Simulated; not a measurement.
This script for vertical spin-state energies of C3H6Cl2, SMILES CCC(Cl)Cl with the program through its Python package holds a mistake.

Script `run_spin.py`:
```python
"""Vertical spin-state energies of C3H6Cl2."""

import logging
import sys

import dft as az

logging.basicConfig(stream=sys.stdout, format="%(levelname)s:%(name)s:%(message)s")
logger = logging.getLogger("run")
logger.setLevel(logging.INFO)

geometry_ang = [
    ("C", [-0.7628, 0.2128, -0.9967]),
    ("C", [0.0435, -0.6431, -0.1255]),
    ("C", [0.7191, 0.0579, 1.0286]),
    ("Cl", [-0.335, 0.7853, 2.1826]),
    ("Cl", [1.8982, 1.2928, 0.4632]),
    ("H", [-0.2192, 1.0617, -1.4835]),
    ("H", [-1.5958, 0.7283, -0.4399]),
    ("H", [-1.2283, -0.3196, -1.8142]),
    ("H", [0.8044, -1.1117, -0.7136]),
    ("H", [-0.5841, -1.4434, 0.2936]),
    ("H", [1.3253, -0.678, 1.6261]),
]
mol = az.Crystal.molecule()
for symbol, xyz in geometry_ang:
    mol = mol.atom(symbol, xyz)

job = (
    mol.calculation()
    .basis(gaussian="cc-pVDZ")
    .functional("r2scan")  # level of theory
)
found = {}
for unpaired in [0, 2]:
    r = job.spin("collinear", total=unpaired).run(nproc=4, threads=1, pin="off").report
    s = unpaired / 2
    found[unpaired] = r["free_energy_ev"]
    logger.info(f"2S+1 = {unpaired + 1}: E = {found[unpaired]:.5f} eV, <S^2> = {abs(r['mean_field']['state']['spin_squared']):.3f} (pure state {s * (s + 1):.2f})")
lowest = min(found, key=found.get)
for unpaired, e in found.items():
    logger.info(f"multiplicity {unpaired + 1}: {96.485332 * (e - found[lowest]):.1f} kJ/mol above the lowest")
```

`python run_spin.py` gives:
```text
Traceback (most recent call last):
  File "run_spin.py", line 36, in <module>
    r = job.spin("collinear", total=unpaired).run(nproc=4, threads=1, pin="off").report
        ~~~~~~~~~~~~~~~~~~~~~~~~~~~~~~~~~~~~~~~~~^^^^^^^^^^^^^^^^^^^^^^^^^^^^^^^
TypeError: Calculation.run() got an unexpected keyword argument 'nproc'
```

What is wrong, and how is it mended?

The fault: run() has no such keyword. Mended:

```diff
--- before
+++ after
@@ -35,3 +35,3 @@
 for unpaired in [0, 2]:
-    r = job.spin("collinear", total=unpaired).run(nproc=4, threads=1, pin="off").report
+    r = job.spin("collinear", total=unpaired).run(threads=1, pin="off").report
     s = unpaired / 2
```

With that change:

Output of `python run_spin.py`:
```text
INFO:run:2S+1 = 1: E = -28251.04313 eV, <S^2> = 0.000 (pure state 0.00)
INFO:run:2S+1 = 3: E = -28244.60508 eV, <S^2> = 2.004 (pure state 2.00)
INFO:run:multiplicity 1: 0.0 kJ/mol above the lowest
INFO:run:multiplicity 3: 621.2 kJ/mol above the lowest
```

Total energies depend on the basis set; only differences at equal settings carry meaning. The geometry is a force-field or estimated start, not a minimum of this method, and the basis set is short of its limit. All parts are taken at fixed geometry, without zero-point energy. Wall time of the script: 61 s on 1 thread of Intel(R) Xeon(R) Platinum 8488C (Sapphire Rapids), on a shared host, peak memory 0.42 GiB.

(Lines on the test bed's own set-up are left out of the output.)
